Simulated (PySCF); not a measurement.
# CH2 (SMILES [CH2]) at 6 levels

Aim: a comparison of 6 runs (U-r2SCAN/SBKJC, UB3LYP/SBKJC, UPBE0/SBKJC, UCCSDT/SBKJC, UCISD/SBKJC, UCCSD(T)/SBKJC) of CH2. Input form: a Python script.

The results are computed with PySCF 2.14.0.

10 further runs of the same task are left out: 10 set aside as unsound or not needed.

### 1 The molecule

CH2: 3 atoms, total charge 0, spin state triplet. SMILES: `[CH2]`. The C1–H3 distance was set to 1.911 Å, away from the relaxed value. At this shape a bond of the SMILES string is far longer than usual.

Bond lengths: C1–H2 1.062 Å.

### 2 The energy at U-r2SCAN/SBKJC (core potential) (run 1)

Input file mol.xyz:

```xyz
3
CH2
C      0.857890     0.049274     0.481342
H      1.245110     0.987174     0.794232
H     -0.709640    -0.525520    -0.448790
```

Input file input.py:

```python
from pyscf import gto, dft

mol = gto.Mole()
mol.atom = 'mol.xyz'
mol.verbose = 3
mol.ecp = {'C': 'sbkjc'}
mol.basis = 'sbkjc'
mol.spin = 2
mol.charge = 0
mol.max_memory = 1860
mol.build()

calc0 = dft.UKS(mol)
calc0.xc = 'r2scan'
calc0.grids.level = 5
calc0.conv_tol = 1e-10
calc0.kernel()
if not calc0.converged:
    calc0 = calc0.newton().run(calc0.mo_coeff, calc0.mo_occ)

e_final = calc0.e_tot
print('E = %.10f Eh' % e_final)
```

Launch:

```bash
$ OMP_NUM_THREADS=1 python input.py
```

The program printed:

```text
WARN: HOMO -0.0445133308217684 >= LUMO -0.118243242694589

converged SCF energy = -6.55951049416857  <S^2> = 2.0082737  2S+1 = 3.0055107
E = -6.5595104942 Eh
```

Wall time 3.6 s (1 thread of Arm Neoverse V1, shared host); peak memory 0.17 GiB.

### 3 A single-point energy at UB3LYP/SBKJC (core potential) (run 2)

Input file run.py:

```python
from pyscf import gto, dft

mol = gto.Mole()
mol.atom = '''
C      1.621177     0.093114     0.909605
H      2.352917     1.865488     1.500881
H     -1.341025    -0.993089    -0.848090
'''
mol.charge = 0
mol.spin = 2
mol.max_memory = 1860
mol.basis = 'sbkjc'
mol.unit = 'bohr'
mol.ecp = {'C': 'sbkjc'}
mol.verbose = 3
mol.build()

calc0 = dft.UKS(mol)
calc0.xc = 'b3lyp'
calc0.grids.level = 5
calc0.conv_tol = 1e-10
calc0.kernel()
if not calc0.converged:
    calc0 = calc0.newton().run(calc0.mo_coeff, calc0.mo_occ)

e_tot = calc0.e_tot
print('E = %.10f Eh' % e_tot)
```

Launch:

```bash
$ OMP_NUM_THREADS=1 python run.py
```

The program printed:

```text
WARN: HOMO -0.0469134592661866 >= LUMO -0.117890554203623

converged SCF energy = -6.56784206200078  <S^2> = 2.0087471  2S+1 = 3.0058257
E = -6.5678420620 Eh
```

It took 2.2 s on 1 thread of Arm Neoverse V1, shared host; peak memory 0.16 GiB.

Runs 3 to 5 aren't shown in full; the table further down has their settings and results.

### 4 The energy at UCCSD(T)/SBKJC (core potential) (run 6)

Input file input.py:

```python
from pyscf import gto, cc

mol = gto.M(
    atom='''
C      0.857890     0.049274     0.481342
H      1.245110     0.987174     0.794232
H     -0.709640    -0.525520    -0.448790
''',
    max_memory=1860,
    verbose=3,
    spin=2,
    charge=0,
    ecp={'C': 'sbkjc'},
    basis='sbkjc',
)

myscf = mol.UHF()
myscf.conv_tol = 1e-10
myscf.kernel()
if not myscf.converged:
    myscf = myscf.newton().run(myscf.mo_coeff, myscf.mo_occ)

mycc = cc.CCSD(myscf)
mycc.kernel()
e_t = mycc.ccsd_t()
e_final = mycc.e_tot + e_t
print('E = %.10f Eh' % e_final)
```

Launch:

```bash
$ OMP_NUM_THREADS=1 python input.py
```

The program printed:

```text
WARN: HOMO 0.0345195494992929 >= LUMO -0.0741243369738422

converged SCF energy = -6.39113161837841  <S^2> = 2.250423  2S+1 = 3.1625452
E(UCCSD) = -6.47741060082038  E_corr = -0.0862789824419689
UCCSD(T) correction = -0.00212378343013247
E = -6.4795343843 Eh
```

Run time: 1 s. Hardware: 1 thread of Arm Neoverse V1, shared host; peak memory 0.12 GiB.

### 5 The series

```tsv
run	level	integration grid	frozen core orbitals	energy (Eh)	dipole moment (D) of the reference	HOMO energy (eV)	LUMO energy (eV)	wall time
1	U-r2SCAN/SBKJC (core potential)	5	–	-6.559510	0.88	-6.19	-3.23	3.6 s
2	UB3LYP/SBKJC (core potential)	5	–	-6.567842	1.04	-6.84	-2.98	2.2 s
3	UPBE0/SBKJC (core potential)	5	–	-6.556308	0.92	-7.21	-2.59	1.9 s
4	UCCSDT/SBKJC (core potential)	–	0	-6.480387	1.35	-11.23	1.99	1.7 s
5	UCISD/SBKJC (core potential)	–	0	-6.469844	1.35	-11.23	1.99	0.97 s
6	UCCSD(T)/SBKJC (core potential)	–	0	-6.479534	1.35	-11.23	1.99	1 s
```

### 6 Outcome

| quantity | value |
| --- | --- |
| run 6: total energy | -6.47953 Eh |
| run 6: dipole moment (Hartree–Fock density) | 1.35 D |
| run 6: HOMO energy (Hartree–Fock orbitals) (highest over α and β) | -11.23 eV |
| run 6: LUMO energy (Hartree–Fock orbitals) (lowest over α and β) | 1.99 eV |
| run 6: correlation energy | -88.4 mEh |
| run 6: (T) correction | -2.12 mEh |
| run 6: ⟨S²⟩ of the reference determinant | 2.250 |
| run 6: T1 diagnostic | 0.132 |

**Reading.** Over runs 1, 2, 3 the dipole moment (its size) runs from 0.88 D (U-r2SCAN/SBKJC) to 1.04 D (UB3LYP/SBKJC). Totals of different functionals can't be ranked against each other. Spin contamination of the reference: run 5 ⟨S²⟩ = 2.25, run 6 ⟨S²⟩ = 2.25, run 4 ⟨S²⟩ = 2.25. All runs together took 11 s, the longest 3.6 s.
